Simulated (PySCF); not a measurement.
**UCCSDT/STO-3G run of SiH3O (SMILES O[SiH2])**

Aim: the vertical doublet–quartet gap of SiH3O at UCCSDT/STO-3G, from 2 runs. The job is set up through a Python script.

The results are computed with PySCF 2.14.0.

10 further runs of the same task are left out: 10 set aside as unsound or not needed.

## Step 1: The molecule

The species is SiH3O (5 atoms), meant as a doublet with charge 0. As SMILES, `O[SiH2]`. The shape is that of a GFN2-xTB optimisation. This is one conformer, not always the lowest.

Bond lengths: O1–Si2 1.639 Å, O1–H3 0.952 Å, Si2–H4 1.458 Å, Si2–H5 1.448 Å. Angles: O1–Si2–H4 110.9°, O1–Si2–H5 101.7°, Si2–O1–H3 122.7°, H4–Si2–H5 117.6°.

## Step 2: The energy at UCCSDT/STO-3G

The input, calc.py:

```python
from pyscf import gto, cc

mol = gto.M(
    atom='''
O    0.557310  -0.433760   0.798460
Si   0.001930   0.341950  -0.533940
H    0.725690  -1.370660   0.814800
H   -1.244820  -0.253580  -1.000760
H   -0.040110   1.716040  -0.078560
''',
    spin=1,
    max_memory=1860,
    basis='sto-3g',
    verbose=4,
)

hf = mol.UHF()
hf.conv_tol = 1e-10
hf.kernel()
if not hf.converged:
    hf = hf.newton().run(hf.mo_coeff, hf.mo_occ)

mycc = cc.CCSDT(hf, frozen=6)
mycc.kernel()
etot = mycc.e_tot
print('Final energy', etot)
```

Started as:

```console
$ OMP_NUM_THREADS=1 python calc.py
```

What it wrote:

```text
PySCF version 2.14.0

[INPUT] num. atoms = 5
[INPUT] num. electrons = 25
[INPUT] charge = 0
[INPUT] spin (= nelec alpha-beta = 2S) = 1
[INPUT] symmetry False subgroup None
[INPUT] Mole.unit = angstrom
[INPUT] Symbol           X                Y                Z      unit          X                Y                Z       unit  Magmom
[INPUT]  1 O      0.557310000000  -0.433760000000   0.798460000000 AA    1.053163266481  -0.819687603791   1.508870721420 Bohr   0.0
[INPUT]  2 Si     0.001930000000   0.341950000000  -0.533940000000 AA    0.003647171420   0.646191848295  -1.009000366950 Bohr   0.0
[INPUT]  3 H      0.725690000000  -1.370660000000   0.814800000000 AA    1.371355351336  -2.590172009896   1.539748846296 Bohr   0.0
[INPUT]  4 H     -1.244820000000  -0.253580000000  -1.000760000000 AA   -2.352368874381  -0.479196750667  -1.891162316420 Bohr   0.0
[INPUT]  5 H     -0.040110000000   1.716040000000  -0.078560000000 AA   -0.075796914856   3.242845618799  -0.148456884346 Bohr   0.0

nuclear repulsion = 58.0136675160382
number of shells = 11
number of NR pGTOs = 51
number of NR cGTOs = 17
basis = sto-3g
ecp = {}

[... 65 lines left out ...]
converged SCF energy = -361.125453298661  <S^2> = 0.75164234  2S+1 = 2.0016417
[... 17 lines left out ...]
WARN: A large `blksize_v_aaa` is being used, which may cause large memory consumption
[... 3 lines left out ...]
WARN: A large `blksize_v_aab` is being used, which may cause large memory consumption
[... 10 lines left out ...]
Init t2, MP2 energy = -0.0643823063741159
[... 18 lines left out ...]
UCCSDT converged
[... 3 lines left out ...]
Final energy -361.2151926068178
```

It took 1 s on 1 thread of Arm Neoverse V2, shared host; peak memory 0.12 GiB.

## Step 3: The quartet, same level

The input, mol.xyz:

```xyz
5

O      0.557310    -0.433760     0.798460
Si     0.001930     0.341950    -0.533940
H      0.725690    -1.370660     0.814800
H     -1.244820    -0.253580    -1.000760
H     -0.040110     1.716040    -0.078560
```

The input, job.py:

```python
from pyscf import gto, scf, cc

system = gto.M(
    atom='mol.xyz',
    max_memory=1860,
    verbose=4,
    spin=3,
    basis='sto-3g',
)

mf = scf.UHF(system)
mf.conv_tol = 1e-10
mf.kernel()
if not mf.converged:
    mf = mf.newton().run(mf.mo_coeff, mf.mo_occ)

mycc = cc.CCSDT(mf, frozen=6)
mycc.kernel()
e_final = mycc.e_tot
print('E(%s) = %.9f' % ('CCSDT', e_final))
```

Started as:

```console
$ OMP_NUM_THREADS=1 python job.py
```

What it wrote:

```text
PySCF version 2.14.0

[INPUT] num. atoms = 5
[INPUT] num. electrons = 25
[INPUT] charge = 0
[INPUT] spin (= nelec alpha-beta = 2S) = 3
[INPUT] symmetry False subgroup None
[INPUT] Mole.unit = angstrom
[INPUT] Symbol           X                Y                Z      unit          X                Y                Z       unit  Magmom
[INPUT]  1 O      0.557310000000  -0.433760000000   0.798460000000 AA    1.053163266481  -0.819687603791   1.508870721420 Bohr   0.0
[INPUT]  2 Si     0.001930000000   0.341950000000  -0.533940000000 AA    0.003647171420   0.646191848295  -1.009000366950 Bohr   0.0
[INPUT]  3 H      0.725690000000  -1.370660000000   0.814800000000 AA    1.371355351336  -2.590172009896   1.539748846296 Bohr   0.0
[INPUT]  4 H     -1.244820000000  -0.253580000000  -1.000760000000 AA   -2.352368874381  -0.479196750667  -1.891162316420 Bohr   0.0
[INPUT]  5 H     -0.040110000000   1.716040000000  -0.078560000000 AA   -0.075796914856   3.242845618799  -0.148456884346 Bohr   0.0

nuclear repulsion = 58.0136675160382
number of shells = 11
number of NR pGTOs = 51
number of NR cGTOs = 17
basis = sto-3g
ecp = {}

[... 20 lines left out ...]
WARN: HOMO 0.312409828701307 >= LUMO -0.371641365206238
[... 5 lines left out ...]
WARN: HOMO 0.229146313451794 >= LUMO 0.0949133933960277
[... 5 lines left out ...]
WARN: HOMO 0.116782429869163 >= LUMO 0.0620837178926
[... 70 lines left out ...]
converged SCF energy = -360.790074935557  <S^2> = 3.7569293  2S+1 = 4.0034631
[... 17 lines left out ...]
WARN: A large `blksize_v_aaa` is being used, which may cause large memory consumption
[... 3 lines left out ...]
WARN: A large `blksize_v_aab` is being used, which may cause large memory consumption
[... 10 lines left out ...]
Init t2, MP2 energy = -0.0434454071940167
[... 37 lines left out ...]
UCCSDT converged
[... 3 lines left out ...]
E(CCSDT) = -360.858307238
```

It took 1.6 s on 1 thread of Arm Neoverse V2, shared host; peak memory 0.1 GiB.

## Step 4: What came out

At UCCSDT/STO-3G, 6 core orbitals frozen:

| quantity | value |
| --- | --- |
| doublet: total energy | -361.21519 Eh |
| doublet: dipole moment (Hartree–Fock density) | 1.66 D |
| doublet: HOMO energy (Hartree–Fock orbitals) (highest over α and β) | -5.69 eV |
| doublet: LUMO energy (Hartree–Fock orbitals) (lowest over α and β) | 6.71 eV |
| doublet: correlation energy (6 core orbitals frozen) | -89.7 mEh |
| doublet: ⟨S²⟩ of the reference determinant | 0.752 |
| doublet: T1 diagnostic | 0.016 |
| quartet: total energy | -360.85831 Eh |
| quartet: dipole moment (Hartree–Fock density) | 1.84 D |
| quartet: correlation energy (6 core orbitals frozen) | -68.2 mEh |
| quartet: ⟨S²⟩ of the reference determinant | 3.757 |
| quartet: T1 diagnostic | 0.017 |
| vertical energy of the quartet above the doublet | 9.711 eV |

At this shape the quartet lies 9.71 eV (224 kcal/mol) above the doublet. In a minimal basis such a difference can be off by several eV, whatever the method. Mulliken charges (quartet) of the mean-field density run from -0.19 on H5 to +0.35 on Si2; they depend strongly on the basis.
